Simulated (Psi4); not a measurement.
**singlet CH2F+: levels of theory compared**

Wanted: a comparison of 3 runs (B3LYP/6-31G*, HSE06/cc-pVTZ) of singlet CH2F+. 

The calculation is run with Psi4 1.11.

2 further runs of the same task are left out: 2 that didn't finish.

## Step 1: The structure to begin with

CH2F+: 4 atoms, total charge +1, spin state singlet. SMILES of the parent species: `[CH2]F`. Geometry: relaxed at PBE0-D4/def2-TZVP. That shape belongs to the parent species and isn't relaxed for this state.

Bond lengths: C1–F2 1.331 Å, C1–H3 1.082 Å, C1–H4 1.082 Å. Angles: F2–C1–H3 115.1°, F2–C1–H4 115.1°, H3–C1–H4 124.6°.

## Step 2: The energy at B3LYP/6-31G(d) (spherical functions) (run 1)

The input, job.py:

```python
import psi4

psi4.set_memory('1600 MB')
psi4.set_num_threads(1)
psi4.core.set_output_file('output.dat', False)

geom = psi4.geometry("""
1 1
C     -0.030100    -0.057600    -0.131100
F      0.950000     0.694000     0.364600
H     -0.946900     0.472300    -0.352500
H      0.027000    -1.108700     0.119000
symmetry c1
""")

psi4.set_options({
    'basis': '6-31G*',
    'puream': True,
    'e_convergence': 1e-09,
    'd_convergence': 1e-08,
    'scf_type': 'pk',
    'dft_radial_points': 99,
    'dft_spherical_points': 590,
})

e_tot, wfn = psi4.energy('b3lyp', return_wfn=True)
psi4.oeprop(wfn, 'LOWDIN_CHARGES', 'MAYER_INDICES', 'MULLIKEN_CHARGES', title='B3LYP')
print('E =', round(e_tot, 9))
```

Launch:

```bash
$ python job.py
```

output.dat:

```text
[...]
  Running in c1 symmetry.
[...]
  Nuclear repulsion =   32.286144638994458
[...]
  Multiplicity = 1
[...]
  Nalpha       = 8
  Nbeta        = 8
[...]
    Number of basis functions: 32
[...]
   @RKS iter   1:  -138.71445925417737   -2.08211e-02   4.06682e-03 DIIS/ADIIS
[...]
   @RKS iter  10:  -138.72144696375372   -2.55795e-13   8.24340e-10 DIIS
[...]
    Orbital Energies [Eh]
    ---------------------
    Doubly Occupied:
       1A    -25.102722     2A    -10.711536     3A     -1.598416
       4A     -1.047796     5A     -0.875991     6A     -0.874792
       7A     -0.814694     8A     -0.724416
[...]
  @RKS Final Energy:  -138.72144696375372
   => Energetics <=
    Nuclear Repulsion Energy =             32.2861446389944575
    One-Electron Energy =                -249.1074949750877749
    Two-Electron Energy =                  91.1958041742356045
    DFT Exchange-Correlation Energy =     -13.0959008018960237
    Empirical Dispersion Energy =           0.0000000000000000
    VV10 Nonlocal Energy =                  0.0000000000000000
    Total Energy =                       -138.7214469637537206
[...]
 Multipole Moments:
 ------------------------------------------------------------------------------------
     Multipole            Electronic (a.u.)      Nuclear  (a.u.)        Total (a.u.)
 ------------------------------------------------------------------------------------
 L = 1.  Multiply by 2.5417464519 to convert [e a0] to [Debye]
 Dipole X            :          1.0425792           -2.2315006           -1.1889214
 Dipole Y            :          0.7022170           -1.5857399           -0.8835228
 Dipole Z            :          0.2007774           -0.7072731           -0.5064957
 Magnitude           :                                                    1.5654662
[...]
  Mulliken Charges: (a.u.)
   Center  Symbol    Alpha    Beta     Spin     Total
       1     C     2.82543  2.82543  0.00000  0.34913
       2     F     4.51753  4.51753  0.00000 -0.03507
       3     H     0.32852  0.32852  0.00000  0.34296
       4     H     0.32851  0.32851  0.00000  0.34297
   Total alpha =  8.00000, Total beta =  8.00000, Total charge =  1.00000
  Lowdin Charges: (a.u.)
   Center  Symbol    Alpha    Beta     Spin     Total
       1     C     2.80326  2.80326  0.00000  0.39347
       2     F     4.43347  4.43347  0.00000  0.13306
[...]
```

Standard output:

```text
E = -138.721446964
```

It took 9.6 s on 1 thread of AMD EPYC 7R43 (Zen 3), shared host; peak memory 0.41 GiB.

## Step 3: The energy at B3LYP/6-31G(d) (Cartesian functions) (run 2)

The input, input.json:

```json
{
  "schema_name": "qcschema_input",
  "schema_version": 1,
  "molecule": {
    "schema_name": "qcschema_molecule",
    "schema_version": 2,
    "symbols": ["C", "F", "H", "H"],
    "geometry": [-0.05688076, -0.10884822, -0.24774309, 1.79523982, 1.31146993, 0.68899415, -1.78938167, 0.89251765, -0.66612846, 0.05102261, -2.09513935, 0.22487741],
    "molecular_charge": 1,
    "molecular_multiplicity": 1,
    "fix_symmetry": "c1"
  },
  "driver": "energy",
  "model": {
    "method": "b3lyp",
    "basis": "6-31G*"
  },
  "keywords": {
    "puream": false,
    "e_convergence": 1e-09,
    "d_convergence": 1e-08,
    "scf_type": "pk",
    "dft_radial_points": 99,
    "dft_spherical_points": 590,
    "scf_properties": ["MULLIKEN_CHARGES", "DIPOLE", "QUADRUPOLE"]
  }
}
```

Launch:

```bash
$ psi4 --qcschema input.json -n 1 --memory 1600MB
```

stdout:

```text
[...]
  Running in c1 symmetry.
[...]
  Nuclear repulsion =   32.286144646998451
[...]
  Multiplicity = 1
[...]
  Nalpha       = 8
  Nbeta        = 8
[...]
    Number of basis functions: 34
[...]
   @RKS iter   1:  -138.71633895313738   -2.36117e-02   3.80340e-03 DIIS/ADIIS
[...]
   @RKS iter   9:  -138.72323063947422   -6.13909e-12   9.57126e-09 DIIS
[...]
    Orbital Energies [Eh]
    ---------------------
    Doubly Occupied:
       1A    -25.109616     2A    -10.718019     3A     -1.598793
       4A     -1.047889     5A     -0.876046     6A     -0.874843
       7A     -0.814775     8A     -0.724506
[...]
  @RKS Final Energy:  -138.72323063947422
   => Energetics <=
    Nuclear Repulsion Energy =             32.2861446469984514
    One-Electron Energy =                -249.0912451693320691
    Two-Electron Energy =                  91.1660909432613096
    DFT Exchange-Correlation Energy =     -13.0842210604019087
    Empirical Dispersion Energy =           0.0000000000000000
    VV10 Nonlocal Energy =                  0.0000000000000000
    Total Energy =                       -138.7232306394742238
[...]
 Multipole Moments:
 ------------------------------------------------------------------------------------
     Multipole            Electronic (a.u.)      Nuclear  (a.u.)        Total (a.u.)
 ------------------------------------------------------------------------------------
 L = 1.  Multiply by 2.5417464519 to convert [e a0] to [Debye]
 Dipole X            :          1.0429245           -2.2315006           -1.1885761
 Dipole Y            :          0.7025846           -1.5857399           -0.8831553
 Dipole Z            :          0.2012959           -0.7072731           -0.5059773
 Magnitude           :                                                    1.5648289
 L = 2.  Multiply by 1.3450342976 to convert [e a0^2] to [Debye ang]
 Quadrupole XX       :        -25.4814204           20.8653575           -4.6160629
 Quadrupole XY       :        -10.6691115           11.4935416            0.8244301
[...]
  Mulliken Charges: (a.u.)
   Center  Symbol    Alpha    Beta     Spin     Total
       1     C     2.84007  2.84007  0.00000  0.31985
       2     F     4.50488  4.50488  0.00000 -0.00975
       3     H     0.32753  0.32753  0.00000  0.34494
       4     H     0.32752  0.32752  0.00000  0.34496
   Total alpha =  8.00000, Total beta =  8.00000, Total charge =  1.00000
[...]
```

The result, in JSON:

```text
{
 "driver": "energy",
 "model": {
  "method": "b3lyp",
  "basis": "6-31G*"
 },
 "success": true,
 "return_result": -138.72323063947422,
 "properties": {
  "calcinfo_nbasis": 34,
  "calcinfo_nmo": 34,
  "calcinfo_nalpha": 8,
  "calcinfo_nbeta": 8,
  "calcinfo_natom": 4,
  "nuclear_repulsion_energy": 32.28614464699845,
  "return_energy": -138.72323063947422,
  "scf_one_electron_energy": -249.09124516933207,
  "scf_two_electron_energy": 91.16609094326131,
  "scf_xc_energy": -13.084221060401909,
  "scf_dipole_moment": [-1.1885761490671025, -0.8831552647544342, -0.5059772604457918],
  "scf_total_energy": -138.72323063947422,
  "scf_iterations": 9
 }
}
```

Run time: 7.5 s. Hardware: 1 thread of AMD EPYC 7R43 (Zen 3), shared host; peak memory 0.43 GiB.

## Step 4: A single-point energy at HSE06/cc-pVTZ (run 3)

The input, ch2f.xyz:

```xyz
4
CH2F
C     -0.030100    -0.057600    -0.131100
F      0.950000     0.694000     0.364600
H     -0.946900     0.472300    -0.352500
H      0.027000    -1.108700     0.119000
```

The input, job.py:

```python
import psi4

psi4.set_memory(1600000000)
psi4.set_num_threads(1)
psi4.set_output_file('psi4.out', False)

with open('ch2f.xyz') as f:
    atoms = ''.join(f.readlines()[2:])
molecule = psi4.geometry('1 1\n' + atoms + 'symmetry c1')

psi4.set_options({
    'basis': 'cc-pVTZ',
    'puream': True,
    'e_convergence': 1e-09,
    'd_convergence': 1e-08,
    'scf_type': 'pk',
    'dft_radial_points': 99,
    'dft_spherical_points': 590,
})

result, w = psi4.energy('hse06', molecule=molecule, return_wfn=True)
psi4.oeprop(w, 'LOWDIN_CHARGES', 'QUADRUPOLE', 'MULLIKEN_CHARGES')
print(f'total energy {result:.8f} hartree = {result * 27.211386:.5f} eV')
```

Launch:

```bash
$ python job.py
```

psi4.out:

```text
[...]
  Running in c1 symmetry.
[...]
  Nuclear repulsion =   32.286144638994458
[...]
  Multiplicity = 1
[...]
  Nalpha       = 8
  Nbeta        = 8
[...]
    Number of basis functions: 88
[...]
   @RKS iter   1:  -138.63565512408496   -5.07831e-02   1.47128e-03 DIIS/ADIIS
[...]
   @RKS iter   9:  -138.64194762718773    4.46278e-10   7.81970e-09 DIIS
[...]
    Orbital Energies [Eh]
    ---------------------
    Doubly Occupied:
       1A    -25.161699     2A    -10.740646     3A     -1.612253
       4A     -1.051379     5A     -0.875305     6A     -0.874446
       7A     -0.816143     8A     -0.723743
[...]
  @RKS Final Energy:  -138.64194762718773
   => Energetics <=
    Nuclear Repulsion Energy =             32.2861446389944575
    One-Electron Energy =                -249.1961689603261334
    Two-Electron Energy =                  90.6965816809331500
    DFT Exchange-Correlation Energy =     -12.4285049867892230
    Empirical Dispersion Energy =           0.0000000000000000
    VV10 Nonlocal Energy =                  0.0000000000000000
    Total Energy =                       -138.6419476271877329
[...]
 Multipole Moments:
 ------------------------------------------------------------------------------------
     Multipole            Electronic (a.u.)      Nuclear  (a.u.)        Total (a.u.)
 ------------------------------------------------------------------------------------
 L = 1.  Multiply by 2.5417464519 to convert [e a0] to [Debye]
 Dipole X            :          1.0177669           -2.2315006           -1.2137337
 Dipole Y            :          0.6833387           -1.5857399           -0.9024011
 Dipole Z            :          0.1887357           -0.7072731           -0.5185374
 Magnitude           :                                                    1.5988616
 L = 2.  Multiply by 1.3450342976 to convert [e a0^2] to [Debye ang]
 Quadrupole XX       :        -25.4490358           20.8653574           -4.5836784
 Quadrupole XY       :        -10.6743831           11.4935416            0.8191585
[...]
  Mulliken Charges: (a.u.)
   Center  Symbol    Alpha    Beta     Spin     Total
       1     C     2.77236  2.77236  0.00000  0.45528
       2     F     4.45578  4.45578  0.00000  0.08845
       3     H     0.38593  0.38593  0.00000  0.22814
       4     H     0.38593  0.38593  0.00000  0.22813
   Total alpha =  8.00000, Total beta =  8.00000, Total charge =  1.00000
  Lowdin Charges: (a.u.)
   Center  Symbol    Alpha    Beta     Spin     Total
       1     C     2.74714  2.74714  0.00000  0.50572
       2     F     4.27267  4.27267  0.00000  0.45466
[...]
```

Standard output:

```text
total energy -138.64194763 hartree = -3772.63955 eV
```

It took 29 s on 1 thread of AMD EPYC 7R43 (Zen 3), shared host; peak memory 0.93 GiB.

## Step 5: The series

| run | level | Cartesian functions | energy (Eh) | HOMO energy (eV) | LUMO energy (eV) | HOMO–LUMO gap (eV) | wall time |
| --- | --- | --- | --- | --- | --- | --- | --- |
| 1 | B3LYP/6-31G* (spherical functions) | no | -138.721447 | -19.71 | -12.82 | 6.89 | 9.6 s |
| 2 | B3LYP/6-31G* (Cartesian functions) | yes | -138.723231 | -19.71 | -12.82 | 6.89 | 7.5 s |
| 3 | HSE06/cc-pVTZ | no | -138.641948 | -19.69 | -13.02 | 6.68 | 29 s |

## Step 6: Outcome

```
            quantity          value
 run 3: total energy  -138.64195 Eh
  run 3: HOMO energy      -19.69 eV
  run 3: LUMO energy      -13.02 eV
run 3: HOMO–LUMO gap        6.68 eV
```

**Reading.** The HOMO–LUMO gap runs from 6.68 eV (HSE06/cc-pVTZ) to 6.89 eV (B3LYP/6-31G*). The two ends differ in method and basis. Totals of different functionals can't be ranked against each other. All runs together took 46 s, the longest 29 s.
